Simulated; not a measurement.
Input file:

```yaml
crystal:
  periodic: [false, false, false]
  atoms:
    - {symbol: Si, position_ang: [0.050000, 0.300000, 4.384000]}
    - {symbol: P, position_ang: [0.000000, 0.000000, 4.334000]}
basis:
  gaussian: {orbitals: 6-31G}
magnetization: {spin_polarized: false, initial_magnetization: 3}
correlation: {method: sc_nevpt2, electrons: valence, active_space: {window: {electrons: 3, orbitals: 4}}}
```

```sh
$ dft run in.yaml --threads 1 --pin off --events-out ev --progress --plain --max-ram 2393MiB
```

**Question.** One thing in this input was set wrong on purpose, beside settings that are merely unusual. What is the gravest fault, and what does the program do?

**Answer.** Atoms on top of each other. How the run ends: converged.
```
299 factors; integrals over basis functions are off by at most 4.0e-5 eV
mean field evaluation 1: about -14968.7403 eV, gradient 8.3e1 eV
mean field evaluation 2: about -14969.7260 eV, gradient 8.4e1 eV
mean field evaluation 4: about -14978.7998 eV, gradient 1.2e0 eV
mean field evaluation 8: about -14978.8077 eV, gradient 3.4e-4 eV
a density is far from that of the atoms, so the factors are made again for it
326 factors; integrals over basis functions are off by at most 4.0e-5 eV
mean field evaluation 16: about -14978.8081 eV, gradient 2.8e-4 eV
mean field -14978.80805188 eV, -550.4610429057 hartree, gradient 1.1e-6 eV, S^2 3.750000; 1 other end points of the search recorded, 0 dependent functions left out
reference -14978.80805188 eV, -550.4610429057 hartree; 16, 13 occupied and 10, 13 virtual orbitals, 326 factors
state -14978.80805188 eV, -550.4610429057 hartree
state -14978.80805188 eV, -550.4610429057 hartree; corrected -14979.19055406 eV, -550.4750996016 hartree
WARN: 1 active orbitals are nearly empty or full. The corrections depend on them more than the energy does, and are more stable in an active space without them
Total energy: -14979.19055406 eV, -550.4750996016 hartree
```

Run time: a run of the calculation behind this (2 atoms in its input) took 0.52 s on one thread of Arm Neoverse V1. The host was shared with other jobs. The program was a development build.
